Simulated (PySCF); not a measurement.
2-methoxyethanol, C3H8O2.
Bonds: C1–O2, O2–C3, C3–C4, C4–O5. Hydrogens: H6, H7, H8 on C1; H9, H10 on C3; H11, H12 on C4; H13 on O5.

Computed, not measured: delta-SCF UKS SCAN, pcX-2 on the ionised atom, pcseg-1 elsewhere, spin-free X2C (PySCF 2.14.0). Each binding energy is the total energy of the core-ionised species, with the hole localised on one atom, minus that of the ground state; both are solved self-consistently, so orbital relaxation is included.

Some binding energies are withheld.

```
atom(s)     bonded to  level  binding energy (eV)
     C1     O and 3 H   C 1s                    ?
     C3  O, C and 2 H   C 1s                    ?
     C4  O, C and 2 H   C 1s               292.18
     O2           2 C   O 1s               538.75
     O5       C and H   O 1s               538.53
```

Q: What is the C 1s binding energy of C1?

A: 292.46 eV (methoxy carbon). The other listed C 1s value is that of C4; the shift against it is +0.28 eV.

Q: What is the C 1s binding energy of C3?

A: 292.23 eV (sp3 carbon bound to oxygen). The other listed C 1s value is that of C4; the shift against it is +0.05 eV.

Lowest listed C 1s: C4, bonded to O, C and 2 H. Highest, 0.28 eV above it: C1, bonded to O and 3 H. The widest gap between neighbouring values is 0.23 eV, between 292.23 and 292.46 eV. Summing the Pauling electronegativity differences to the bonded atoms, each weighted by its formal bond order, gives +0.19 for the lowest site and -0.16 for the highest; the largest sum, +0.19, belongs to C3, 0.23 eV below the top. The smallest sum, -0.16, belongs to C1, 0.28 eV above the lowest. The values 292.18 and 292.23 eV lie too close for their order to be trusted.

Q: Which effective nuclear charge Zeff reproduces each element's mean 1s value in the hydrogen-like formula E = 13.606 eV × Zeff²?

A: C (Z = 6): mean 292.3 eV, Zeff = 4.63, Z − Zeff = 1.37; O (Z = 8): mean 538.6 eV, Zeff = 6.29, Z − Zeff = 1.71. Means run over the listed sites, weighted by atom count.

Isolated species at its PBE0-D3(BJ)/def2-SVP geometry (one conformer only).

Time: 32 s. Hardware: x86-64 server, one thread, no GPU, shared host.

The values belong to the conformer `[CH3:1][O:2][CH2:3][CH2:4][OH:5]`: C1–O2–C3–C4 -174°, O2–C3–C4–O5 58°, H–O5–C4–C3 -47°.
